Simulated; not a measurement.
Input file:

```yaml
crystal:
  periodic: [false, false, false]
  atoms:
    - {symbol: N, position_ang: [0.000000, -0.176353, 1.803496]}
    - {symbol: Mg, position_ang: [0.000000, 0.070324, -1.132158]}
    - {symbol: H, position_ang: [0.000000, 0.754909, 2.238310]}
basis:
  gaussian: {orbitals: 6-31G}
correlation: {method: fic_mrcisd_q, electrons: outside_noble_gas, active_space: {window: {electrons: 3, orbitals: 2}}}
```

```sh
$ dft run in.yaml --threads 1 --pin off --events-out ev --progress --plain --max-ram 2393MiB
```

Question: One thing in this input was set wrong on purpose, beside settings that are merely unusual. What is the gravest fault, and what does the program do?

Answer: Impossible active window. How the run ends: stopped by an error.
```
296 factors; integrals over basis functions are off by at most 3.3e-4 eV
mean field evaluation 1: about -6912.4188 eV, gradient 4.9e1 eV
mean field evaluation 2: about -6912.4198 eV, gradient 4.9e1 eV
mean field evaluation 4: about -6921.1038 eV, gradient 1.3e1 eV
mean field evaluation 8: about -6923.5910 eV, gradient 2.3e-1 eV
mean field evaluation 16: about -6923.3219 eV, gradient 9.6e-1 eV
mean field evaluation 32: about -6902.1017 eV, gradient 4.8e1 eV
mean field evaluation 64: about -6923.5832 eV, gradient 6.3e-1 eV
mean field evaluation 96: about -6923.3264 eV, gradient 1.9e-6 eV
mean field -6923.59113577 eV, -254.4372812609 hartree, gradient 3.6e-6 eV, S^2 0.000000; 7 other end points of the search recorded, 0 dependent functions left out; unrestricted orbitals would lower it
reference -6923.59113577 eV, -254.4372812609 hartree; 10, 10 occupied and 14, 14 virtual orbitals, 296 factors
Error: 3 electrons in 2 orbitals form no window around the highest filled level of the reference
```

Time and hardware: the run behind this (3 atoms in its input) lasted 0.21 s of wall time on one thread of Arm Neoverse V2. The host was shared, and the program was a development build.
